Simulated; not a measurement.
## Nudged elastic band run: BH₄NO

Input:

```yaml
crystal:
  periodic: [false, false, false]
  atoms:
    - { symbol: B, position_ang: [0.279062, -0.282366, 0.223375] }
    - { symbol: H, position_ang: [0.039878, -0.931154, 1.23764] }
    - { symbol: "N", position_ang: [1.604182, 0.043182, -0.074374] }
    - { symbol: H, position_ang: [2.38294, -0.236527, 0.52036] }
    - { symbol: H, position_ang: [1.8613, 0.580181, -0.906042] }
    - { symbol: O, position_ang: [-0.707409, 0.128399, -0.623719] }
    - { symbol: H, position_ang: [-1.590053, -0.148415, -0.328341] }
basis:
  gaussian: { orbitals: def2-SVP }
hamiltonian:
  xc: lda
neb:
  order_check: false
  images: 9
  f_tol: 0.03
  max_iterations: 60
  final_atoms:
    - { symbol: B, position_ang: [-0.60677121, 0.04179373, 0.55523708] }
    - { symbol: H, position_ang: [1.46712551, -0.20041449, 1.18887718] }
    - { symbol: "N", position_ang: [2.06127053, -0.1419636, 0.34436334] }
    - { symbol: H, position_ang: [1.73959994, -0.85981871, -0.31776166] }
    - { symbol: H, position_ang: [1.88370023, 0.78050787, -0.07552189] }
    - { symbol: O, position_ang: [-0.86305324, -0.2133225, -0.69791764] }
    - { symbol: H, position_ang: [-1.81197176, -0.2534823, -0.94837741] }
  initial_path:
    images:
      - { positions_ang: [[0.279062, -0.282366, 0.223375], [0.039878, -0.931154, 1.23764], [1.604182, 0.043182, -0.074374], [2.38294, -0.236527, 0.52036], [1.8613, 0.580181, -0.906042], [-0.707409, 0.128399, -0.623719], [-1.590053, -0.148415, -0.328341]] }
      - { positions_ang: [[0.2242494, -0.22168776, 0.18105166], [0.17269101, -0.7547467, 1.23235301], [1.63244085, 0.02418316, -0.02376738], [2.34105116, -0.38460353, 0.39382938], [1.93471272, 0.63572212, -0.73928764], [-0.81064034, 0.12132619, -0.634254], [-1.62460481, -0.26689349, -0.36102603]] }
      - { positions_ang: [[0.1694368, -0.16100951, 0.13872833], [0.30550402, -0.5783394, 1.22706602], [1.66069971, 0.00518432, 0.02683924], [2.29916232, -0.53268006, 0.26729876], [2.00812543, 0.69126325, -0.57253329], [-0.91387167, 0.11425338, -0.64478901], [-1.65915661, -0.38537198, -0.39371105]] }
      - { positions_ang: [[0.1146242, -0.10033127, 0.09640499], [0.43831704, -0.4019321, 1.22177903], [1.68895856, -0.01381451, 0.07744586], [2.25727348, -0.68075659, 0.14076814], [2.08153815, 0.74680437, -0.40577893], [-1.01710301, 0.10718057, -0.65532401], [-1.69370842, -0.50385047, -0.42639608]] }
      - { positions_ang: [[0.05981161, -0.03965302, 0.05408165], [0.57113005, -0.22552481, 1.21649204], [1.71721741, -0.03281335, 0.12805248], [2.21538464, -0.82883311, 0.01423752], [2.15495086, 0.8023455, -0.23902458], [-1.12033434, 0.10010775, -0.66585901], [-1.72826023, -0.62232896, -0.45908111]] }
      - { positions_ang: [[0.00499901, 0.02102522, 0.01175832], [0.70394306, -0.04911751, 1.21120505], [1.74547627, -0.05181219, 0.1786591], [2.1734958, -0.97690964, -0.1122931], [2.22836358, 0.85788662, -0.07227022], [-1.22356568, 0.09303494, -0.67639401], [-1.76281204, -0.74080745, -0.49176613]] }
      - { positions_ang: [[-0.11735504, 0.02517892, 0.12045407], [0.85657955, -0.0793769, 1.20673947], [1.80863512, -0.06984247, 0.21179995], [2.08671663, -0.95349146, -0.15338681], [2.15943091, 0.84241087, -0.07292056], [-1.15146319, 0.03176346, -0.68069874], [-1.77264398, -0.64334242, -0.58308839]] }
      - { positions_ang: [[-0.23970908, 0.02933262, 0.22914982], [1.00921604, -0.1096363, 1.2022739], [1.87179397, -0.08787275, 0.2449408], [1.99993746, -0.93007327, -0.19448052], [2.09049824, 0.82693512, -0.07357089], [-1.0793607, -0.02950803, -0.68500347], [-1.78247593, -0.54587739, -0.67441064]] }
      - { positions_ang: [[-0.36206313, 0.03348632, 0.33784558], [1.16185253, -0.1398957, 1.19780833], [1.93495283, -0.10590303, 0.27808165], [1.91315829, -0.90665508, -0.23557424], [2.02156557, 0.81145937, -0.07422122], [-1.00725821, -0.09077952, -0.68930819], [-1.79230787, -0.44841236, -0.7657329]] }
      - { positions_ang: [[-0.48441717, 0.03764002, 0.44654133], [1.31448902, -0.1701551, 1.19334276], [1.99811168, -0.12393331, 0.3112225], [1.82637911, -0.8832369, -0.27666795], [1.9526329, 0.79598362, -0.07487156], [-0.93515573, -0.15205101, -0.69361292], [-1.80213981, -0.35094733, -0.85705515]] }
      - { positions_ang: [[-0.60677121, 0.04179373, 0.55523708], [1.46712551, -0.20041449, 1.18887718], [2.06127053, -0.1419636, 0.34436334], [1.73959994, -0.85981871, -0.31776166], [1.88370023, 0.78050787, -0.07552189], [-0.86305324, -0.2133225, -0.69791764], [-1.81197176, -0.2534823, -0.94837741]] }
```

Launched with:

```bash
$ dft run input.yaml --threads 1 --pin off --max-ram 2048MiB --backend cpu --events-out ev --progress --plain --runs-dir out
```

Output, in part (warnings, iteration lines):

```
NEB end point (image 0): max|allowed force component| = 2.930e-2 eV/Å (the criterion of neb.relax_end_points is 1.000e-2)
NEB end point (image 10): max|allowed force component| = 2.518e-2 eV/Å (the criterion of neb.relax_end_points is 1.000e-2)
NEB iter   1: max|band force component| = 1.109e1 eV/Å  barrier→ = 6.1552 eV  barrier← = 1.9874 eV  Δτ_max = 0.1952 Å  (307 SCF iters)
NEB iter   2: max|band force component| = 3.554e0 eV/Å  barrier→ = 4.9462 eV  barrier← = 0.7785 eV  Δτ_max = 0.2000 Å  (295 SCF iters)
NEB iter   3: max|band force component| = 3.057e0 eV/Å  barrier→ = 4.5868 eV  barrier← = 0.4190 eV  Δτ_max = 0.1996 Å  (279 SCF iters)
NEB iter   4: max|band force component| = 3.063e0 eV/Å  barrier→ = 4.4857 eV  barrier← = 0.3180 eV  Δτ_max = 0.1015 Å  (283 SCF iters)
NEB iter   5: max|band force component| = 2.061e0 eV/Å  barrier→ = 4.2552 eV  barrier← = 0.0874 eV  Δτ_max = 0.1019 Å  (264 SCF iters)
NEB iter   6: max|band force component| = 1.648e0 eV/Å  barrier→ = 4.2068 eV  barrier← = 0.0391 eV  Δτ_max = 0.1021 Å  (254 SCF iters)
NEB iter   7: max|band force component| = 1.394e0 eV/Å  barrier→ = 4.2004 eV  barrier← = 0.0326 eV  Δτ_max = 0.1011 Å  (244 SCF iters)
NEB iter   8: max|band force component| = 8.618e-1 eV/Å  barrier→ = 4.2002 eV  barrier← = 0.0325 eV  Δτ_max = 0.1014 Å  (246 SCF iters)
NEB iter   9: max|band force component| = 7.749e-1 eV/Å  barrier→ = 4.1961 eV  barrier← = 0.0283 eV  Δτ_max = 0.0979 Å  (253 SCF iters)
NEB iter  10: max|band force component| = 8.918e-1 eV/Å  barrier→ = 4.2003 eV  barrier← = 0.0326 eV  Δτ_max = 0.0502 Å  (248 SCF iters)
NEB iter  11: max|band force component| = 4.859e-1 eV/Å  barrier→ = 4.2051 eV  barrier← = 0.0373 eV  CI = image 9  Δτ_max = 0.0490 Å  (246 SCF iters)
NEB iter  12: max|band force component| = 3.842e-1 eV/Å  barrier→ = 4.2094 eV  barrier← = 0.0416 eV  CI = image 9  Δτ_max = 0.0976 Å  (247 SCF iters)
NEB iter  13: max|band force component| = 5.070e-1 eV/Å  barrier→ = 4.2206 eV  barrier← = 0.0529 eV  CI = image 9  Δτ_max = 0.0490 Å  (244 SCF iters)
NEB iter  14: max|band force component| = 4.352e-1 eV/Å  barrier→ = 4.2231 eV  barrier← = 0.0553 eV  CI = image 9  Δτ_max = 0.0491 Å  (250 SCF iters)
NEB iter  15: max|band force component| = 3.602e-1 eV/Å  barrier→ = 4.2215 eV  barrier← = 0.0538 eV  CI = image 9  Δτ_max = 0.0983 Å  (251 SCF iters)
NEB iter  16: max|band force component| = 3.612e-1 eV/Å  barrier→ = 4.2167 eV  barrier← = 0.0489 eV  CI = image 9  Δτ_max = 0.0994 Å  (246 SCF iters)
NEB iter  17: max|band force component| = 4.192e-1 eV/Å  barrier→ = 4.2088 eV  barrier← = 0.0410 eV  CI = image 9  Δτ_max = 0.0489 Å  (247 SCF iters)
NEB iter  18: max|band force component| = 3.320e-1 eV/Å  barrier→ = 4.2052 eV  barrier← = 0.0375 eV  CI = image 9  Δτ_max = 0.0489 Å  (246 SCF iters)
NEB iter  19: max|band force component| = 2.503e-1 eV/Å  barrier→ = 4.2029 eV  barrier← = 0.0352 eV  CI = image 9  Δτ_max = 0.0970 Å  (250 SCF iters)
NEB iter  20: max|band force component| = 3.802e-1 eV/Å  barrier→ = 4.2060 eV  barrier← = 0.0383 eV  CI = image 9  Δτ_max = 0.0493 Å  (238 SCF iters)
NEB iter  21: max|band force component| = 1.933e-1 eV/Å  barrier→ = 4.2079 eV  barrier← = 0.0401 eV  CI = image 9  Δτ_max = 0.0490 Å  (234 SCF iters)
NEB iter  22: max|band force component| = 1.781e-1 eV/Å  barrier→ = 4.2125 eV  barrier← = 0.0448 eV  CI = image 9  Δτ_max = 0.0492 Å  (237 SCF iters)
NEB iter  23: max|band force component| = 1.880e-1 eV/Å  barrier→ = 4.2192 eV  barrier← = 0.0514 eV  CI = image 9  Δτ_max = 0.0971 Å  (233 SCF iters)
NEB iter  24: max|band force component| = 2.693e-1 eV/Å  barrier→ = 4.2313 eV  barrier← = 0.0635 eV  CI = image 9  Δτ_max = 0.0982 Å  (233 SCF iters)
NEB iter  25: max|band force component| = 3.898e-1 eV/Å  barrier→ = 4.2454 eV  barrier← = 0.0776 eV  CI = image 9  Δτ_max = 0.0497 Å  (251 SCF iters)
NEB iter  26: max|band force component| = 2.567e-1 eV/Å  barrier→ = 4.2495 eV  barrier← = 0.0817 eV  CI = image 9  Δτ_max = 0.0493 Å  (245 SCF iters)
NEB iter  27: max|band force component| = 3.258e-1 eV/Å  barrier→ = 4.2532 eV  barrier← = 0.0854 eV  CI = image 9  Δτ_max = 0.0247 Å  (250 SCF iters)
NEB iter  28: max|band force component| = 2.803e-1 eV/Å  barrier→ = 4.2541 eV  barrier← = 0.0863 eV  CI = image 9  Δτ_max = 0.0248 Å  (248 SCF iters)
NEB iter  29: max|band force component| = 2.722e-1 eV/Å  barrier→ = 4.2548 eV  barrier← = 0.0871 eV  CI = image 9  Δτ_max = 0.0248 Å  (248 SCF iters)
NEB iter  30: max|band force component| = 3.127e-1 eV/Å  barrier→ = 4.2571 eV  barrier← = 0.0893 eV  CI = image 9  Δτ_max = 0.0499 Å  (254 SCF iters)
NEB iter  31: max|band force component| = 4.241e-1 eV/Å  barrier→ = 4.2595 eV  barrier← = 0.0918 eV  CI = image 9  Δτ_max = 0.0496 Å  (250 SCF iters)
NEB iter  32: max|band force component| = 5.146e-1 eV/Å  barrier→ = 4.2591 eV  barrier← = 0.0914 eV  CI = image 9  Δτ_max = 0.0492 Å  (251 SCF iters)
NEB iter  33: max|band force component| = 5.442e-1 eV/Å  barrier→ = 4.2562 eV  barrier← = 0.0884 eV  CI = image 9  Δτ_max = 0.0496 Å  (253 SCF iters)
NEB iter  34: max|band force component| = 5.437e-1 eV/Å  barrier→ = 4.2534 eV  barrier← = 0.0856 eV  CI = image 9  Δτ_max = 0.0494 Å  (254 SCF iters)
NEB iter  35: max|band force component| = 5.180e-1 eV/Å  barrier→ = 4.2509 eV  barrier← = 0.0831 eV  CI = image 9  Δτ_max = 0.0984 Å  (245 SCF iters)
NEB iter  36: max|band force component| = 4.535e-1 eV/Å  barrier→ = 4.2484 eV  barrier← = 0.0806 eV  CI = image 9  Δτ_max = 0.0830 Å  (253 SCF iters)
NEB iter  37: max|band force component| = 2.746e-1 eV/Å  barrier→ = 4.2465 eV  barrier← = 0.0788 eV  CI = image 9  Δτ_max = 0.0866 Å  (249 SCF iters)
NEB iter  38: max|band force component| = 2.219e-1 eV/Å  barrier→ = 4.2452 eV  barrier← = 0.0775 eV  CI = image 9  Δτ_max = 0.0433 Å  (249 SCF iters)
NEB iter  39: max|band force component| = 1.105e-1 eV/Å  barrier→ = 4.2439 eV  barrier← = 0.0761 eV  CI = image 9  Δτ_max = 0.0555 Å  (252 SCF iters)
NEB iter  40: max|band force component| = 9.510e-2 eV/Å  barrier→ = 4.2430 eV  barrier← = 0.0752 eV  CI = image 9  Δτ_max = 0.0277 Å  (250 SCF iters)
NEB iter  41: max|band force component| = 1.168e-1 eV/Å  barrier→ = 4.2413 eV  barrier← = 0.0735 eV  CI = image 9  Δτ_max = 0.0139 Å  (243 SCF iters)
NEB iter  42: max|band force component| = 1.195e-1 eV/Å  barrier→ = 4.2410 eV  barrier← = 0.0732 eV  CI = image 9  Δτ_max = 0.0278 Å  (253 SCF iters)
NEB iter  43: max|band force component| = 1.229e-1 eV/Å  barrier→ = 4.2406 eV  barrier← = 0.0728 eV  CI = image 9  Δτ_max = 0.0555 Å  (255 SCF iters)
NEB iter  44: max|band force component| = 1.440e-1 eV/Å  barrier→ = 4.2401 eV  barrier← = 0.0723 eV  CI = image 9  Δτ_max = 0.0277 Å  (250 SCF iters)
NEB iter  45: max|band force component| = 8.126e-1 eV/Å  barrier→ = 4.2402 eV  barrier← = 0.0724 eV  CI = image 8  Δτ_max = 0.0559 Å  (250 SCF iters)
NEB iter  46: max|band force component| = 4.007e-1 eV/Å  barrier→ = 4.2496 eV  barrier← = 0.0818 eV  CI = image 9  Δτ_max = 0.1096 Å  (245 SCF iters)
NEB iter  47: max|band force component| = 4.968e-1 eV/Å  barrier→ = 4.2680 eV  barrier← = 0.1003 eV  CI = image 8  Δτ_max = 0.1114 Å  (257 SCF iters)
NEB iter  48: max|band force component| = 3.082e-1 eV/Å  barrier→ = 4.2568 eV  barrier← = 0.0890 eV  CI = image 8  Δτ_max = 0.2000 Å  (244 SCF iters)
NEB iter  49: max|band force component| = 4.360e-1 eV/Å  barrier→ = 4.3007 eV  barrier← = 0.1330 eV  CI = image 8  Δτ_max = 0.1055 Å  (258 SCF iters)
NEB iter  50: max|band force component| = 3.349e-1 eV/Å  barrier→ = 4.3086 eV  barrier← = 0.1409 eV  CI = image 8  Δτ_max = 0.2000 Å  (257 SCF iters)
NEB iter  51: max|band force component| = 3.860e-1 eV/Å  barrier→ = 4.3010 eV  barrier← = 0.1333 eV  CI = image 8  Δτ_max = 0.1822 Å  (258 SCF iters)
NEB iter  52: max|band force component| = 5.341e-1 eV/Å  barrier→ = 4.2914 eV  barrier← = 0.1237 eV  CI = image 8  Δτ_max = 0.1002 Å  (270 SCF iters)
NEB iter  53: max|band force component| = 2.763e-1 eV/Å  barrier→ = 4.2815 eV  barrier← = 0.1137 eV  CI = image 8  Δτ_max = 0.1421 Å  (250 SCF iters)
NEB iter  54: max|band force component| = 3.376e-1 eV/Å  barrier→ = 4.2717 eV  barrier← = 0.1040 eV  CI = image 8  Δτ_max = 0.0774 Å  (252 SCF iters)
NEB iter  55: max|band force component| = 3.643e-1 eV/Å  barrier→ = 4.2702 eV  barrier← = 0.1024 eV  CI = image 8  Δτ_max = 0.0367 Å  (250 SCF iters)
NEB iter  56: max|band force component| = 3.172e-1 eV/Å  barrier→ = 4.2672 eV  barrier← = 0.0994 eV  CI = image 8  Δτ_max = 0.0746 Å  (251 SCF iters)
NEB iter  57: max|band force component| = 3.120e-1 eV/Å  barrier→ = 4.2629 eV  barrier← = 0.0952 eV  CI = image 8  Δτ_max = 0.1241 Å  (247 SCF iters)
NEB iter  58: max|band force component| = 2.202e-1 eV/Å  barrier→ = 4.2606 eV  barrier← = 0.0928 eV  CI = image 8  Δτ_max = 0.1422 Å  (234 SCF iters)
NEB iter  59: max|band force component| = 7.322e-1 eV/Å  barrier→ = 4.2660 eV  barrier← = 0.0982 eV  CI = image 9  Δτ_max = 0.0737 Å  (240 SCF iters)
NEB iter  60: max|band force component| = 3.172e-1 eV/Å  barrier→ = 4.2507 eV  barrier← = 0.0829 eV  CI = image 8  Δτ_max = 0.1405 Å  (248 SCF iters)
Error: NEB band did not converge after 60 iterations: max|band force component| = 3.17e-1 eV/Å (threshold 3.0e-2); raise `neb.max_iterations` in a new run, which can start from the last band evaluated (`neb.initial_path`, with `crystal.atoms` and `neb.final_atoms` set to its first and last images), …
```

The run ended unconverged. The band didn't meet its force threshold, so its energies are provisional: the largest band force was still 0.32 eV/Å, and over the last iterations the top moved between 4.25 and 4.27 eV. The orbitals stay closed-shell, which can raise the energy where a bond breaks towards radicals; this wasn't checked here.

Final band (atoms are numbered from 1 in the order of the input):

```json
{"image": "0", "path coordinate (Å)": "0.00", "energy (eV)": "0.00", "B1–H2 (Å)": "1.23", "B1–N3 (Å)": "1.40", "H2–N3 (Å)": "2.26"}
{"image": "1", "path coordinate (Å)": "0.77", "energy (eV)": "0.44", "B1–H2 (Å)": "1.23", "B1–N3 (Å)": "1.41", "H2–N3 (Å)": "2.30"}
{"image": "2", "path coordinate (Å)": "1.53", "energy (eV)": "0.88", "B1–H2 (Å)": "1.24", "B1–N3 (Å)": "1.45", "H2–N3 (Å)": "2.39"}
{"image": "3", "path coordinate (Å)": "2.30", "energy (eV)": "0.58", "B1–H2 (Å)": "1.23", "B1–N3 (Å)": "1.42", "H2–N3 (Å)": "2.34"}
{"image": "4", "path coordinate (Å)": "3.06", "energy (eV)": "0.84", "B1–H2 (Å)": "1.22", "B1–N3 (Å)": "1.39", "H2–N3 (Å)": "2.01"}
{"image": "5", "path coordinate (Å)": "3.83", "energy (eV)": "3.68", "B1–H2 (Å)": "1.43", "B1–N3 (Å)": "1.45", "H2–N3 (Å)": "1.45"}
{"image": "6", "path coordinate (Å)": "4.59", "energy (eV)": "3.57", "B1–H2 (Å)": "2.10", "B1–N3 (Å)": "1.61", "H2–N3 (Å)": "1.04"}
{"image": "7", "path coordinate (Å)": "5.36", "energy (eV)": "3.90", "B1–H2 (Å)": "2.35", "B1–N3 (Å)": "1.93", "H2–N3 (Å)": "1.03"}
{"image": "8", "path coordinate (Å)": "6.12", "energy (eV)": "4.25", "B1–H2 (Å)": "2.48", "B1–N3 (Å)": "2.37", "H2–N3 (Å)": "1.03"}
{"image": "9", "path coordinate (Å)": "7.14", "energy (eV)": "4.25", "B1–H2 (Å)": "2.18", "B1–N3 (Å)": "2.97", "H2–N3 (Å)": "1.04"}
{"image": "10", "path coordinate (Å)": "8.17", "energy (eV)": "4.17", "B1–H2 (Å)": "2.18", "B1–N3 (Å)": "2.68", "H2–N3 (Å)": "1.03"}
```

Run time: 6.4 min on 1 thread of Arm Neoverse V1 (shared host), peak memory 0.092 GiB.
